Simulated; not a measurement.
Reaction (substitution at a C–O bond): `COC1=C(F)C1` + NH₃ → `NC1=C(F)C1` + CH₃OH

Calculated with an electronic-structure code (gas phase, PBE0-D4/def2-TZVP geometries, no zero-point term in ΔE). CCSD(T)/CBS adds triple-zeta CCSD(T) − MP2 to the extrapolated MP2 energy (def2 sets, frozen cores). This one scheme is used for every species. Functionals use def2-TZVPP. Each species was taken in one conformer, which may not be the lowest.

`COC1=C(F)C1`:

Cartesian coordinates in Å:
```
C -0.028 -0.744 -1.670
O -0.104 -1.252 -0.344
C 0.057 -0.345 0.603
C 0.301 0.009 1.809
F 0.593 -0.288 3.054
C -0.158 1.124 0.947
H -0.338 -1.555 -2.326
H 0.997 -0.448 -1.912
H -0.695 0.112 -1.797
H 0.553 1.873 0.588
H -1.179 1.512 1.048
```

NH₃:

Cartesian coordinates in Å:
```
N -0.220 0.160 0.072
H 0.578 0.323 0.674
H -0.439 -0.826 0.130
H 0.082 0.343 -0.877
```

`NC1=C(F)C1`:

Cartesian coordinates in Å:
```
N 0.612 -1.219 -0.861
C 0.213 -0.093 -0.209
C 0.322 1.106 0.242
F 1.019 2.221 0.335
C -0.794 0.362 0.841
H -0.140 -1.817 -1.168
H 1.310 -1.078 -1.574
H -0.716 -0.044 1.857
H -1.827 0.562 0.537
```

CH₃OH:

Cartesian coordinates in Å:
```
C -0.297 0.035 -0.194
O 0.576 -0.545 0.748
H -1.195 -0.582 -0.219
H 0.131 0.055 -1.204
H -0.592 1.055 0.082
H 1.377 -0.018 0.786
```

```json
{"level": "PBE", "ΔE (kJ/mol)": "-20.9"}
{"level": "HF/def2-QZVPP", "ΔE (kJ/mol)": "-21.4"}
```

Task: What does CCSD(T)/CBS give? (Best estimate.)

Result: Computed: -17.5 kJ/mol. The listed levels differ from it by -3.4, -3.9 kJ/mol.

Largest T1 diagnostic among the species: 0.012.

In def2-TZVPP, CCSD(T) changes the Hartree–Fock value by +6.4 kJ/mol (the triples alone add +2.3 kJ/mol) and MP2 changes it by +3.8 kJ/mol.

CCSD(T)/CBS has its own doubt, a few kJ/mol and more with outer-core shells, so smaller differences from it don't rank the levels.

Wall-clock times of runs on species here (4 to 11 atoms): PBE0-D4/def2-TZVPP single point (4 runs), 0.46 to 2.5 s each on 2 to 4 threads; MP2/def2-QZVPP single point (2 runs), 19 to 22 s each on 2 to 4 threads; PBE0-D4/def2-TZVP vibrational analysis (3 runs), 7.5 s to 1.9 min each on 2 threads; CCSD(T)/def2-TZVPP single point (4 runs), 1.6 s to 3.2 min each on 2 to 4 threads. They ran on various AMD EPYC and Arm Neoverse processors (where recorded). Some hosts were shared, so the times are rough. The program was a development build.
